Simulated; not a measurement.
# NH+ (SMILES [NH+]): levels of theory compared

Aim: a comparison of 6 runs (UHF/6-311G**, USVWN5/3-21G, U-wB97M-V/6-311G**, U-wB97X/6-311G**, UB2PLYP/6-311G**, UPBE/6-311G**) of NH+. 

The results are computed with an electronic-structure code.

8 further runs of the same task are left out: 2 that didn't finish, 6 set aside as unsound or not needed.

### Step 1. Starting point

NH+: 2 atoms, total charge +1, spin state doublet. As SMILES, `[NH+]`. The H2–N1 distance was set to 1.639 Å, away from the relaxed value.

### Step 2. A single-point energy at UHF/6-311G(d,p) (run 1)

The input, in.yaml:

```yaml
crystal:
  periodic: [false, false, false]
  atoms:
    - symbol: N
      position_ang: [0.000000, 0.000000, -0.546350]
    - symbol: H
      position_ang: [0.000000, 0.000000, 1.092650]
basis:
  gaussian:
    orbitals: 6-311G_st__st_.json
total_charge: 1
magnetization:
  spin_polarized: true
  initial_magnetization: 1
hamiltonian:
  xc: hf
accuracy: high
```

The basis set 6-311G** is read from a file made from the Basis Set Exchange's data (not shown).

On the command line:

```sh
$ dft run in.yaml --threads 1 --pin off --max-ram 2610MiB --events-out events.jsonl --progress --plain --runs-dir runs
```

The program printed:

```text
Warning: RAYON_NUM_THREADS=1 ignored (pool sized by the plan → 1); use --threads N
Functional definition: HF
  name "HF"
  exchange = exact_x
  correlation = 0
361 factors; integrals over basis functions are off by at most 1.2e-8 eV
mean field evaluation 1: about -1480.2399 eV, gradient 9.5e0 eV
mean field evaluation 2: about -1480.2406 eV, gradient 9.5e0 eV
mean field evaluation 4: about -1480.7606 eV, gradient 1.1e0 eV
mean field evaluation 8: about -1480.5346 eV, gradient 2.4e0 eV
mean field evaluation 16: about -1480.9814 eV, gradient 2.1e-4 eV
mean field evaluation 32: about -1481.3956 eV, gradient 8.7e-6 eV
mean field evaluation 64: about -1480.9814 eV, gradient 3.3e-3 eV
mean field evaluation 96: about -1481.3653 eV, gradient 1.3e0 eV
mean field evaluation 128: about -1480.8046 eV, gradient 1.1e0 eV
mean field evaluation 160: about -1480.8761 eV, gradient 2.5e0 eV
mean field evaluation 192: about -1480.8741 eV, gradient 7.5e-3 eV
mean field evaluation 224: about -1480.8721 eV, gradient 2.5e-1 eV
mean field -1481.39561044 eV, -54.4402845577 hartree, gradient 2.0e-8 eV, S^2 1.677125; 8 other end points of the search recorded, 0 dependent functions left out
reference -1481.39561044 eV, -54.4402845577 hartree; 4, 3 occupied and 20, 21 virtual orbitals, 361 factors
Total energy: -1481.39561044 eV, -54.4402845577 hartree
```

Wall time 0.31 s (1 thread of Arm Neoverse V1, shared host).

### Step 3. A single-point energy at USVWN5/3-21G (run 2)

The input, job.yaml:

```yaml
basis:
  gaussian:
    orbitals: 3-21G.json
crystal:
  periodic: [false, false, false]
  atoms:
    - {symbol: N, position_ang: [0.000000, 0.000000, -0.546350]}
    - {symbol: H, position_ang: [0.000000, 0.000000, 1.092650]}
hamiltonian:
  xc: {name: SVWN5}
magnetization:
  spin_polarized: true
  initial_magnetization: 1
accuracy: high
total_charge: 1
```

The basis set 3-21G is read from a file made from the Basis Set Exchange's data (not shown).

On the command line:

```sh
$ dft run job.yaml --threads 1 --pin off --max-ram 2610MiB --events-out events.jsonl --progress --plain --runs-dir runs
```

The program printed:

```text
Warning: RAYON_NUM_THREADS=1 ignored (pool sized by the plan → 1); use --threads N
Functional definition: SVWN5
  name "SVWN5"
  exchange = slater_x
  correlation = vwn5_c
208 factors; integrals over basis functions are off by at most 1.2e-8 eV
mean field evaluation 1: about -1462.4672 eV, gradient 2.5e1 eV
mean field evaluation 2: about -1450.4151 eV, gradient 4.3e1 eV
mean field evaluation 4: about -1466.3873 eV, gradient 2.1e0 eV
mean field evaluation 8: about -1466.4212 eV, gradient 5.3e-2 eV
mean field evaluation 16: about -1466.4212 eV, gradient 1.4e-6 eV
mean field evaluation 32: about -1466.4212 eV, gradient 7.8e-3 eV
mean field evaluation 64: about -1466.4212 eV, gradient 2.9e-8 eV
mean field evaluation 96: about -1466.5575 eV, gradient 2.0e-8 eV
mean field -1466.55750889 eV, -53.8949943833 hartree, gradient 2.0e-8 eV, S^2 1.232049; 11 other end points of the search recorded, 0 dependent functions left out
reference -1466.55750985 eV, -53.8949944186 hartree; 4, 3 occupied and 7, 8 virtual orbitals, 208 factors
Total energy: -1466.55750985 eV, -53.8949944186 hartree
```

Wall time 0.91 s (1 thread of Arm Neoverse V1, shared host).

Run 3 isn't shown in full; the table further down has it.

### Step 4. The energy at U-wB97X/6-311G(d,p) (run 4)

The input, run.yaml:

```yaml
crystal:
  periodic: [false, false, false]
  atoms:
    - {symbol: N, position_ang: [0.000000, 0.000000, -0.546350]}
    - {symbol: H, position_ang: [0.000000, 0.000000, 1.092650]}
basis:
  gaussian: {orbitals: 6-311G_st__st_.json}
total_charge: 1
magnetization: {spin_polarized: true, initial_magnetization: 1}
hamiltonian: {xc: {name: wB97X}}
accuracy: high
```

The basis set 6-311G** is read from a file made from the Basis Set Exchange's data (not shown).

On the command line:

```sh
$ dft run run.yaml --threads 1 --pin off --max-ram 2610MiB --events-out events.jsonl --progress --plain --runs-dir runs
```

The program printed, shortened:

```text
Warning: RAYON_NUM_THREADS=1 ignored (pool sized by the plan → 1); use --threads N
Functional definition: wB97X
  name "wB97X"
[...]
      + exact_x_lr(omega)
[...]
      + integral(e_c_pw_opposite_spin*poly(b97_u_opposite, 1, cos1, cos2, cos3, cos4))
361 factors; integrals over basis functions are off by at most 1.2e-8 eV
113 factors; integrals over basis functions are off by at most 1.4e-9 eV
[...]
mean field -1487.27044503 eV, -54.6561807467 hartree, gradient 3.5e-8 eV, S^2 1.259548; 6 other end points of the search recorded, 0 dependent functions left out
reference -1487.27044385 eV, -54.6561807032 hartree; 4, 3 occupied and 20, 21 virtual orbitals, 361 factors
Total energy: -1487.27044385 eV, -54.6561807032 hartree
```

Run time: 8.7 s. Hardware: 1 thread of Arm Neoverse V1, shared host; peak memory 0.17 GiB.

Run 5 isn't shown in full; the table further down has it.

### Step 5. A single-point energy at UPBE/6-311G(d,p) (run 6)

The input, in.yaml:

```yaml
crystal:
  periodic: [false, false, false]
  atoms:
    - {symbol: "N", position_ang: [0.000000, 0.000000, -0.546350]}
    - {symbol: H, position_ang: [0.000000, 0.000000, 1.092650]}
basis:
  gaussian:
    orbitals: 6-311G_st__st_.json
total_charge: 1
magnetization:
  spin_polarized: true
  initial_magnetization: 1
hamiltonian:
  xc: {name: PBE}
accuracy: high
```

The basis set 6-311G** is read from a file made from the Basis Set Exchange's data (not shown).

On the command line:

```sh
$ dft run in.yaml --threads 1 --pin off --max-ram 2610MiB --events-out events.jsonl --progress --plain --runs-dir runs
```

The program printed:

```text
Warning: RAYON_NUM_THREADS=1 ignored (pool sized by the plan → 1); use --threads N
Functional definition: PBE
  name "PBE"
  parameter kappa = 0.804
  parameter beta = 0.06672455060314922
  exchange = pbe_x(kappa = kappa, mu = beta*pi^2/3)
  correlation = pbe_c(beta = beta)
361 factors; integrals over basis functions are off by at most 1.2e-8 eV
mean field evaluation 1: about -1480.9186 eV, gradient 2.9e1 eV
mean field evaluation 2: about -1466.9371 eV, gradient 4.7e1 eV
mean field evaluation 4: about -1485.7763 eV, gradient 2.0e0 eV
mean field evaluation 8: about -1485.8043 eV, gradient 5.0e-2 eV
mean field evaluation 16: about -1485.8045 eV, gradient 7.7e-6 eV
mean field evaluation 32: about -1485.8045 eV, gradient 6.2e-3 eV
mean field evaluation 64: about -1485.9143 eV, gradient 9.3e-1 eV
mean field evaluation 96: about -1486.0118 eV, gradient 1.6e0 eV
mean field -1486.05551192 eV, -54.6115327783 hartree, gradient 2.3e-8 eV, S^2 1.329462; 14 other end points of the search recorded, 0 dependent functions left out
reference -1486.05551374 eV, -54.6115328455 hartree; 4, 3 occupied and 20, 21 virtual orbitals, 361 factors
Total energy: -1486.05551374 eV, -54.6115328455 hartree
```

It took 2.7 s on 1 thread of Arm Neoverse V1, shared host.

### Step 6. The series

| run | level | frozen core orbitals | energy (Eh) | ⟨S²⟩ | wall time |
| --- | --- | --- | --- | --- | --- |
| 1 | UHF/6-311G** | – | -54.440285 | 1.677 | 0.31 s |
| 2 | USVWN5/3-21G | – | -53.894994 | 1.232 | 0.91 s |
| 3 | U-wB97M-V/6-311G** | – | -54.654304 | 1.099 | 13 s |
| 4 | U-wB97X/6-311G** | – | -54.656181 | 1.260 | 8.7 s |
| 5 | UB2PLYP/6-311G** | 1 | -54.627886 | 1.413 | 1.9 s |
| 6 | UPBE/6-311G** | – | -54.611533 | 1.329 | 2.7 s |

### Step 7. Results

| quantity | value |
| --- | --- |
| run 6: total energy | -54.61153 Eh |
| run 6: ⟨S²⟩ | 1.329 |

**Reading.** Totals of different functionals can't be ranked against each other. Spin contamination of the reference: run 1 ⟨S²⟩ = 1.68, run 5 ⟨S²⟩ = 1.41, run 6 ⟨S²⟩ = 1.33, run 4 ⟨S²⟩ = 1.26, run 2 ⟨S²⟩ = 1.23, run 3 ⟨S²⟩ = 1.10. Where it is this large, the reference is a mixture of spin states, and values that rest on it are in doubt. All runs together took 28 s, the longest 13 s.
